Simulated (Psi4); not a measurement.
# M06-2X/def2-SVP run of C4H6S (2,3-dihydrothiophene), part 2 of 2

Psi4 1.11. The steps go on from the part before.

### Step 3. The distorted shape: a single-point energy at M06-2X/def2-SVP

job.in reads:

```
memory 1600 MB

molecule mol {
  0 1
  C
  C 1 1.329427
  S 2 1.748948 1 115.02227
  C 3 1.823207 2 90.28023 1 -12.53656
  C 1 1.500343 2 114.2073 3 -2.99443
  H 1 1.083022 2 123.16879 3 -178.15712
  H 2 1.081987 1 126.2364 6 0.18227
  H 4 1.08929 5 113.31554 1 -148.17598
  H 4 1.092329 8 108.87988 5 123.89012
  H 5 1.4284 1 109.40394 6 76.14089
  H 5 1.093095 10 106.88238 1 122.49899
  symmetry c1
}

set {
  basis                def2-SVP
  puream               true
  e_convergence        1e-09
  d_convergence        1e-08
  scf_type             pk
  dft_radial_points    99
  dft_spherical_points 590
}

result, w = energy('m06-2x', return_wfn=True)
oeprop(w, 'MULLIKEN_CHARGES', 'MAYER_INDICES', 'QUADRUPOLE')
```

Launch:

```console
$ psi4 job.in job.out -n 1
```

job.out:

```text
Psi4 1.11 release

   => Loading Basis Set <=

    Name: DEF2-SVP
    Role: ORBITAL
    Keyword: BASIS

         ---------------------------------------------------------
                                   SCF
                              RKS Reference
                        1 Threads,   1525 MiB Core
         ---------------------------------------------------------

  ==> Geometry <==

    Molecular point group: c1
    Full point group: C1

    Geometry (in Angstrom), charge = 0, multiplicity = 1:

       Center              X                  Y                   Z               Mass
    ------------   -----------------  -----------------  -----------------  -----------------
         C            0.050646030252     1.190431759476    -0.929083894485    12.000000000000
         C            0.050646030252     1.190431759476     0.400343105515    12.000000000000
         S            0.050646030252    -0.394366020843     1.140096511861    31.972071174400
         C           -0.345099172999    -1.155213715750    -0.468810037355    12.000000000000
         C            0.122130471815    -0.176114492186    -1.544283402233    12.000000000000
         H            0.079799797447     2.096519919148    -1.521613182574     1.007825032230
         H            0.075936468926     2.062779652922     1.039925324375     1.007825032230
         H            0.138032543334    -2.129362741772    -0.533386533639     1.007825032230
         H           -1.427696751519    -1.293999025453    -0.512442193301     1.007825032230
         H            1.468831843749    -0.451959772932    -1.932395957971     1.007825032230
         H           -0.492807100107    -0.269814110091    -2.443132023118     1.007825032230

  Running in c1 symmetry.

  Rotational constants: A =      0.22861  B =      0.15675  C =      0.09906 [cm^-1]
  Rotational constants: A =   6853.43262  B =   4699.39079  C =   2969.73561 [MHz]
  Nuclear repulsion =  216.855691086579185

  Charge       = 0
  Multiplicity = 1
  Electrons    = 46
  Nalpha       = 23
  Nbeta        = 23

  ==> Algorithm <==

  SCF Algorithm Type is PK.
  DIIS enabled.
  MOM disabled.
  Fractional occupation disabled.
  Guess Type is SAD.
  Energy threshold   = 1.00e-09
  Density threshold  = 1.00e-08
  Integral threshold = 1.00e-12

  ==> Primary Basis <==

  Basis Set: DEF2-SVP
    Blend: DEF2-SVP
    Number of shells: 50
    Number of basis functions: 104
    Number of Cartesian functions: 109
    Spherical Harmonics?: true
    Max angular momentum: 2

  ==> DFT Potential <==

   => LibXC <=

    Version 7.1.2

   => Composite Functional: M06-2X <=

    Deriv               =              1
    GGA                 =           TRUE
    Meta                =           TRUE

    Exchange Hybrid     =           TRUE
    MP2 Hybrid          =          FALSE

   => Exchange Functionals <=

    1.0000   XC_HYB_MGGA_X_M06_2X

   => Exact (HF) Exchange <=

    0.5400               HF

   => Correlation Functionals <=

    1.0000   XC_MGGA_C_M06_2X

   => LibXC Density Thresholds  <==

    XC_MGGA_C_M06_2X:  1.00E-12
    XC_HYB_MGGA_X_M06_2X:  1.00E-15

   => Molecular Quadrature <=

    Radial Scheme          =       TREUTLER
    Pruning Scheme         =           NONE
    Nuclear Scheme         =       TREUTLER

    Blocking Scheme        =         OCTREE
    BS radius alpha        =              1
    Pruning alpha          =              1
    Radial Points          =             99
    Spherical Points       =            590
    Total Points           =         597689
    Total Blocks           =           4268
    Max Points             =            256
    Max Functions          =            103
    Weights Tolerance      =       1.00E-15

  ==> Integral Setup <==

  Using in-core PK algorithm.
   Calculation information:
      Number of atoms:                  11
      Number of AO shells:              50
      Number of primitives:             96
      Number of atomic orbitals:       109
      Number of basis functions:       104

      Integral cutoff                 1.00e-12
      Number of threads:                 1

  Performing in-core PK
  Using 29817060 doubles for integral storage.
  We computed 774453 shell quartets total.
  Whereas there are 813450 unique shell quartets.

  ==> DiskJK: Disk-Based J/K Matrices <==

    J tasked:                  Yes
    K tasked:                  Yes
    wK tasked:                  No
    Memory [MiB]:              892
    Schwarz Cutoff:          1E-12

  Cached 6.3% of DFT collocation blocks in 0.223 [GiB].

  Minimum eigenvalue in the overlap matrix is 1.4128206274E-03.
  Reciprocal condition number of the overlap matrix is 2.2871368438E-04.
    Using symmetric orthogonalization.

  ==> Pre-Iterations <==

  SCF Guess: Superposition of Atomic Densities via on-the-fly atomic UHF (no occupation information).

   -------------------------
    Irrep   Nso     Nmo
   -------------------------
     A        104     104
   -------------------------
    Total     104     104
   -------------------------

  ==> Iterations <==

                        Total Energy        Delta E     RMS |[F,P]|

   @RKS iter SAD:  -553.60464258412469   -5.53605e+02   0.00000e+00
   @RKS iter   1:  -553.59390561532030    1.07370e-02   6.16314e-03 DIIS/ADIIS
   @RKS iter   2:  -553.55687257193586    3.70330e-02   6.75938e-03 DIIS/ADIIS
   @RKS iter   3:  -553.83251246962561   -2.75640e-01   5.99400e-04 DIIS/ADIIS
   @RKS iter   4:  -553.83425026239570   -1.73779e-03   3.66473e-04 DIIS/ADIIS
   @RKS iter   5:  -553.83499821550845   -7.47953e-04   9.80150e-05 DIIS
   @RKS iter   6:  -553.83506035203663   -6.21365e-05   1.74974e-05 DIIS
   @RKS iter   7:  -553.83506312571967   -2.77368e-06   6.75666e-06 DIIS
   @RKS iter   8:  -553.83506366651170   -5.40792e-07   1.33224e-06 DIIS
   @RKS iter   9:  -553.83506368398844   -1.74767e-08   6.15780e-07 DIIS
   @RKS iter  10:  -553.83506368658027   -2.59183e-09   1.29404e-07 DIIS
   @RKS iter  11:  -553.83506368673432   -1.54046e-10   2.68323e-08 DIIS
   @RKS iter  12:  -553.83506368673989   -5.57066e-12   1.27022e-08 DIIS
   @RKS iter  13:  -553.83506368674102   -1.13687e-12   3.59337e-09 DIIS
  Energy and wave function converged.

  ==> Post-Iterations <==

   Electrons on quadrature grid:
      Ntotal   =   46.0000001432 ; deviation = 1.432e-07

    Orbital Energies [Eh]
    ---------------------

    Doubly Occupied:

       1A    -89.892313     2A    -10.589507     3A    -10.583368
       4A    -10.576025     5A    -10.554221     6A     -8.258743
       7A     -6.181832     8A     -6.179366     9A     -6.175103
      10A     -0.953429    11A     -0.815836    12A     -0.804524
      13A     -0.657310    14A     -0.613501    15A     -0.568891
      16A     -0.530737    17A     -0.457292    18A     -0.440896
      19A     -0.426455    20A     -0.407423    21A     -0.381225
      22A     -0.362002    23A     -0.253478

    Virtual:

      24A      0.034668    25A      0.079693    26A      0.095419
      27A      0.116873    28A      0.135584    29A      0.147740
      30A      0.161598    31A      0.187278    32A      0.194703
      33A      0.253981    34A      0.308991    35A      0.388150
      36A      0.425022    37A      0.442130    38A      0.451199
      39A      0.480830    40A      0.514788    41A      0.521545
      42A      0.537061    43A      0.576619    44A      0.591000
      45A      0.617090    46A      0.633778    47A      0.677345
      48A      0.686405    49A      0.696885    50A      0.707476
      51A      0.719503    52A      0.721409    53A      0.739313
      54A      0.743412    55A      0.754352    56A      0.771502
      57A      0.805714    58A      0.819546    59A      0.860932
      60A      0.887817    61A      0.925979    62A      1.006899
      63A      1.083727    64A      1.133005    65A      1.188864
      66A      1.219186    67A      1.289077    68A      1.329614
      69A      1.365079    70A      1.536156    71A      1.554682
      72A      1.581959    73A      1.595087    74A      1.701326
      75A      1.724554    76A      1.742827    77A      1.783617
      78A      1.828364    79A      1.840286    80A      1.860024
      81A      1.865807    82A      1.904796    83A      1.950632
      84A      1.977404    85A      2.010094    86A      2.052047
      87A      2.102638    88A      2.131393    89A      2.176108
      90A      2.200898    91A      2.240421    92A      2.314013
      93A      2.428492    94A      2.479652    95A      2.499498
      96A      2.506089    97A      2.616987    98A      2.706636
      99A      2.781910   100A      2.827464   101A      2.889319
     102A      2.943830   103A      3.010100   104A      3.272322

    Final Occupation by Irrep:
              A
    DOCC [    23 ]
    NA   [    23 ]
    NB   [    23 ]

  @RKS Final Energy:  -553.83506368674102

   => Energetics <=

    Nuclear Repulsion Energy =            216.8556910865791849
    One-Electron Energy =               -1188.8058909578426210
    Two-Electron Energy =                 441.7583531213765582
    DFT Exchange-Correlation Energy =     -23.6432169368542056
    Empirical Dispersion Energy =           0.0000000000000000
    VV10 Nonlocal Energy =                  0.0000000000000000
    Total Energy =                       -553.8350636867410230

Computation Completed

Properties will be evaluated at   0.000000,   0.000000,   0.000000 [a0]

Properties computed using the SCF density matrix

 Multipole Moments:

 ------------------------------------------------------------------------------------
     Multipole            Electronic (a.u.)      Nuclear  (a.u.)        Total (a.u.)
 ------------------------------------------------------------------------------------

 L = 1.  Multiply by 2.5417464519 to convert [e a0] to [Debye]
 Dipole X            :         -0.0370615           -0.1466929           -0.1837545
 Dipole Y            :          0.0584197            0.0028714            0.0612910
 Dipole Z            :          5.0150051           -5.5038382           -0.4888331
 Magnitude           :                                                    0.5258137

 ------------------------------------------------------------------------------------

	total time  =         43 seconds =       0.72 minutes

Properties will be evaluated at   0.000000,   0.000000,   0.000000 [a0]
OEProp: No title given, name of density matrix used for the following properties is 'SCF density'

 Multipole Moments:

 ------------------------------------------------------------------------------------
     Multipole            Electronic (a.u.)      Nuclear  (a.u.)        Total (a.u.)
 ------------------------------------------------------------------------------------

 L = 1.  Multiply by 2.5417464519 to convert [e a0] to [Debye]
 Dipole X            :         -0.0370615           -0.1466929           -0.1837545
 Dipole Y            :          0.0584197            0.0028714            0.0612910
 Dipole Z            :          5.0150051           -5.5038382           -0.4888331
 Magnitude           :                                                    0.5258137

 L = 2.  Multiply by 1.3450342976 to convert [e a0^2] to [Debye ang]
 Quadrupole XX       :        -48.7406165           19.0898680          -29.6507485
 Quadrupole XY       :        -13.8165845           14.3321722            0.5155877
 Quadrupole XZ       :          2.0545167           -1.4875602            0.5669565
 Quadrupole YY       :       -178.5146074          152.9247041          -25.5899033
 Quadrupole YZ       :         14.7493936          -13.5795848            1.1698088
 Quadrupole ZZ       :       -229.1700769          200.7381676          -28.4319092
 Traceless XX        :        103.4011504         -105.1610452           -1.7598948
 Traceless YY        :        -26.3728405           28.6737908            2.3009504
 Traceless ZZ        :        -77.0283100           76.4872544           -0.5410556

 ------------------------------------------------------------------------------------
  Mulliken Charges: (a.u.)
   Center  Symbol    Alpha    Beta     Spin     Total
       1     C     3.03900  3.03900  0.00000 -0.07800
       2     C     3.03826  3.03826  0.00000 -0.07651
       3     S     8.01984  8.01984  0.00000 -0.03968
       4     C     3.06420  3.06420  0.00000 -0.12839
       5     C     3.03762  3.03762  0.00000 -0.07523
       6     H     0.48182  0.48182  0.00000  0.03636
       7     H     0.46856  0.46856  0.00000  0.06288
       8     H     0.45789  0.45789  0.00000  0.08421
       9     H     0.45472  0.45472  0.00000  0.09056
      10     H     0.46982  0.46982  0.00000  0.06036
      11     H     0.46827  0.46827  0.00000  0.06346

   Total alpha = 23.00000, Total beta = 23.00000, Total charge =  0.00000

  Mayer Bond Indices:

  Irrep: 1 Size: 11 x 11

                 1                   2                   3                   4                   5

    1     0.00000000000000     1.84012246138972     0.07876517877377    -0.00020719789594     1.03877297040805
    2     1.84012246138972     0.00000000000000     1.04240012421078    -0.00368080228146    -0.01330418686931
    3     0.07876517877377     1.04240012421078     0.00000000000000     0.99452206003928    -0.00316499824493
    4    -0.00020719789594    -0.00368080228146     0.99452206003928     0.00000000000000     1.02659239809528
    5     1.03877297040805    -0.01330418686931    -0.00316499824493     1.02659239809528     0.00000000000000
    6     0.98325449163086    -0.00772634513175     0.01713519722722     0.00809357320551    -0.01647524053035
    7     0.00547058245610     0.96249578791804    -0.00427693886795     0.00783634829972     0.00917589345842
    8     0.00627945878794     0.00729662359197     0.00018403616437     0.95429585696324     0.00679552503074
    9     0.00145911127354     0.00027308730486     0.00055051286218     0.94609457278993    -0.00001184928988
   10    -0.00339787274966     0.03519377638241     0.01628828053779    -0.00050745569690     0.90719219469549
   11     0.00421868266612     0.00906795505579     0.01213655264029    -0.00104297421204     0.95106001106100

                 6                   7                   8                   9                  10

    1     0.98325449163086     0.00547058245610     0.00627945878794     0.00145911127354    -0.00339787274966
    2    -0.00772634513175     0.96249578791804     0.00729662359197     0.00027308730486     0.03519377638241
    3     0.01713519722722    -0.00427693886795     0.00018403616437     0.00055051286218     0.01628828053779
    4     0.00809357320551     0.00783634829972     0.95429585696324     0.94609457278993    -0.00050745569690
    5    -0.01647524053035     0.00917589345842     0.00679552503074    -0.00001184928988     0.90719219469549
    6     0.00000000000000     0.00090580659970     0.00164584565337     0.00003005223954     0.00024559870333
    7     0.00090580659970     0.00000000000000     0.00123011120850     0.00001588552815     0.00061695117637
    8     0.00164584565337     0.00123011120850     0.00000000000000    -0.00388881356397     0.00164911188892
    9     0.00003005223954     0.00001588552815    -0.00388881356397     0.00000000000000     0.01579683279698
   10     0.00024559870333     0.00061695117637     0.00164911188892     0.01579683279698     0.00000000000000
   11    -0.00030679525575     0.00229498157915     0.00009155595066    -0.00184206294503    -0.00484384655346

                11

    1     0.00421868266612
    2     0.00906795505579
    3     0.01213655264029
    4    -0.00104297421204
    5     0.95106001106100
    6    -0.00030679525575
    7     0.00229498157915
    8     0.00009155595066
    9    -0.00184206294503
   10    -0.00484384655346
   11     0.00000000000000

  Atomic Valences:

 #  #
 Irrep: 1
      1:    3.954737866740505
      2:    3.872138481571031
      3:    2.154540005342807
      4:    3.931996379306631
      5:    3.906632717814487
      6:    0.986802184341694
      7:    0.985765409356197
      8:    0.975579311675757
      9:    0.958477328996303
     10:    0.968233571181250
     11:    0.970834059986734

    Psi4 run time: 0:00:42.46
```

Wall time 44 s (1 thread of Intel Xeon 6975P-C (Granite Rapids), shared host); peak memory 0.71 GiB.

### Step 4. Summary of results

The summary covers parts 1 to 2.

Level: M06-2X/def2-SVP.

| quantity | value |
| --- | --- |
| first shape: total energy | -553.86966 Eh |
| first shape: dipole moment | 1.53 D |
| first shape: HOMO energy | -6.86 eV |
| first shape: LUMO energy | 1.36 eV |
| first shape: HOMO–LUMO gap | 8.22 eV |
| first shape: largest force on an atom | 0.540 eV/Å |
| distorted shape: total energy | -553.83506 Eh |
| distorted shape: dipole moment | 1.34 D |
| distorted shape: HOMO energy | -6.90 eV |
| distorted shape: LUMO energy | 0.94 eV |
| distorted shape: HOMO–LUMO gap | 7.84 eV |
| energy change with the C5–H10 bond stretched from 1.099 to 1.428 Å | 0.941 eV |

In words: With the C5–H10 bond stretched from 1.099 to 1.428 Å the energy rises by 0.94 eV (21.7 kcal/mol). The first shape isn't relaxed at this level, so the change isn't measured from a minimum. The largest force (first shape) is 0.54 eV/Å: the shape isn't a stationary point for this species at this level. Mulliken charges (distorted shape) run from -0.13 on C4 to +0.09 on H9; they depend strongly on the basis.
